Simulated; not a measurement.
## Cohesive energy of some main-group oxides

Method: Hartree–Fock (plane waves, PAW). References are measured values corrected to a static lattice.

Values in eV/atom.

| solid | reference | Hartree–Fock | error (eV/atom) |
|---|---|---|---|
| wurtzite ZnO | 3.8 | 2.29 | -1.51 |
| rock-salt BaO | 5.08 | 3.12 | -1.96 |
| α-quartz (SiO2) | 6.45 | 4.65 | -1.80 |
| antifluorite Li₂O | 4.06 | 2.67 | -1.39 |
| rock-salt CdO | 3.23 | 1.51 | -1.72 |
| rock-salt SrO | 5.23 | 3.36 | -1.87 |

Over these 6 solids the mean error is -1.71 eV/atom, the mean absolute error 1.71 eV/atom (median 1.76 eV/atom), and the worst case rock-salt BaO at -1.96 eV/atom; the value is below the reference in 6 of 6 cases.

All these references are brought to a static lattice.

Spin–orbit coupling is left out, also for the solids with elements from indium on (rock-salt BaO); its size isn't shown.

Differences are worked out from the printed values.

Free atoms are spin-polarised, in the lowest state found; at levels without +SOC their spin–orbit coupling is left out. Each level is taken at its own relaxed cell. The program's density-functional and Hartree–Fock values are scalar-relativistic unless marked +SOC, with PAW data made under PBE.

The program's runs of these crystals have no spin polarisation.

Not in this set, of the main-group oxides with a reference value in our tables and a result at some level: 3 for no value at Hartree–Fock (not run, a failed fit, an unstable or unbound cell, or a value held back for tests); 2 for another kind of cell or another program. These can be a level's best or worst cases. At least 3 more with a reference value are held back for tests. Solids without a released value at any level aren't counted. Layered and molecular crystals are counted apart.

Worked out here from the CRC Handbook's enthalpies at 298 K, with a Debye model for the thermal and zero-point parts: ZnO, BaO, SiO2, Li2O, CdO, SrO.
